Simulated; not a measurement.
Input file:

```yaml
crystal:
  periodic: [false, false, false]
  atoms:
    - {symbol: B, position_ang: [0.000000, 0.000000, 0.762520]}
    - {symbol: B, position_ang: [0.000000, 0.000000, -0.762520]}
    - {symbol: H, position_ang: [0.000000, 0.000000, 1.938254]}
    - {symbol: H, position_ang: [0.000000, 0.000000, -1.938254]}
basis:
  gaussian: {orbitals: 6-31G}
magnetization: {spin_polarized: true, initial_magnetization: 0}
hamiltonian: {pseudopotentials: {relativity: scalar}}
correlation: {method: bccd_t, electrons: outside_noble_gas}
accuracy: high
output: {forces: true}
```

```sh
$ dft run in.yaml --threads 1 --pin off --events-out ev --progress --plain --max-ram 2393MiB
```

Output:

```
499 factors; integrals over basis functions are off by at most 3.3e-9 eV
mean field evaluation 1: about -1369.8454 eV, gradient 8.0e0 eV
mean field evaluation 2: about -1369.8482 eV, gradient 8.0e0 eV
mean field evaluation 4: about -1370.5301 eV, gradient 1.7e-1 eV
mean field evaluation 8: about -1370.5304 eV, gradient 8.3e-5 eV
mean field evaluation 16: about -1370.5164 eV, gradient 4.1e-1 eV
mean field evaluation 32: about -1371.3875 eV, gradient 2.6e-8 eV
mean field evaluation 64: about -1370.5313 eV, gradient 3.9e-6 eV
mean field evaluation 96: about -1370.5275 eV, gradient 5.5e-4 eV
mean field evaluation 128: about -1371.3869 eV, gradient 1.8e-3 eV
mean field evaluation 160: about -1370.5304 eV, gradient 9.1e-3 eV
...
cycle  16  -3.01315455 eV  change    1.6e-8 eV  update   2.2e-8
cycle  17  -3.01315463 eV  change   -8.8e-8 eV  update   1.5e-7
cycle  18  -3.01315453 eV  change    1.1e-7 eV  update   1.0e-7
cycle  19  -3.01315428 eV  change    2.5e-7 eV  update   5.5e-8
cycle  20  -3.01315419 eV  change    9.1e-8 eV  update   1.8e-8
cycle  21  -3.01315417 eV  change    1.6e-8 eV  update   5.1e-9
cycle  22  -3.01315417 eV  change    1.5e-9 eV  update   1.5e-9
cycle  23  -3.01315417 eV  change   6.4e-10 eV  update  4.6e-10
cycle  24  -3.01315417 eV  change   2.7e-10 eV  update  1.4e-10
perturbative correction -0.15643504 eV, -0.0057488818 hartree
WARN: the results are in doubt because among natural orbitals full CI differs from the method by +0.629 eV
the calculation of the forces begins
mean field evaluation 256: about -1371.3834 eV, gradient 4.3e-2 eV
Total energy: -1374.55711012 eV, -50.5140420886 hartree
Relativity: scalar
Atom 0 at     0.000000     0.000000     0.762520 Å, force    -0.000000    -0.000000    -0.039866 eV/Å
Atom 1 at     0.000000     0.000000    -0.762520 Å, force     0.000000    -0.000000     0.039866 eV/Å
Atom 2 at     0.000000     0.000000     1.938254 Å, force     0.000000     0.000000     0.369458 eV/Å
Atom 3 at     0.000000     0.000000    -1.938254 Å, force    -0.000000     0.000000    -0.369458 eV/Å
Dipole moment:     0.000000     0.000000     0.000000 e Å
In doubt: among natural orbitals full CI differs from the method by +0.629 eV
```

Forces (eV/Å):
```
B    0.000  0.000 -0.040
B    0.000  0.000  0.040
H    0.000  0.000  0.369
H    0.000  0.000 -0.369
```

Ran on 1 thread of Intel Xeon, shared host: 5.5 s wall, 0.11 GiB peak host memory.
